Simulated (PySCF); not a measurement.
Molecule: SMILES ClCC1CC1, C4H7Cl.

Structure with atom numbers: `[Cl:1][CH2:2][CH:3]1[CH2:4][CH2:5]1`. Hydrogens are named by the atom that carries them. Ha(C4), Ha(C5) are cis to C2 on the ring; Hb(C4), Hb(C5) are trans to C2 on the ring.

Spin–spin couplings on one PBE0-D3(BJ)/def2-SVP geometry, PySCF, gas phase, non-relativistic, equivalent pairs averaged (without the spin–dipole term); isotopes 13C, 1H; basis pcJ-1.

Q: How do the couplings (Hz) change with the functional? Times are CPU seconds on shared hosts with different chips, so compare them loosely.

A: 
```tsv
functional	functions	1J(C4,Hb(C4))	1J(C3,H(C3))	1J(C4,Ha(C4))	1J(C2,H(C2))	1J(C2,C3)	1J(C4,C5)	1J(C3,C4)	core-s
HF	209	200.9	200.2	197.0	190.5	82.5	35.1	34.1	12
LDA	209	134.3	133.4	131.0	119.4	31.5	5.5	5.2	15
PBE	209	157.9	157.2	154.7	142.3	42.0	11.5	10.9	19
KT2	209	169.6	168.1	165.3	151.5	31.7	4.5	4.0	21
B3LYP	209	171.2	170.5	168.2	155.9	49.5	15.7	14.9	18
PBE0	209	162.3	161.6	158.8	147.6	47.9	14.9	14.2	19
B97-2	209	155.3	154.0	152.1	140.7	46.7	14.2	13.2	20
BHandHLYP	209	182.1	181.5	178.8	168.0	59.6	21.8	20.8	24
CAM-B3LYP	209	168.4	167.5	165.0	153.3	50.0	15.9	15.2	25
```

Hardware used for the timed runs behind this: one thread of Intel Xeon Platinum 8375C (where recorded). Some machines were shared with other jobs.
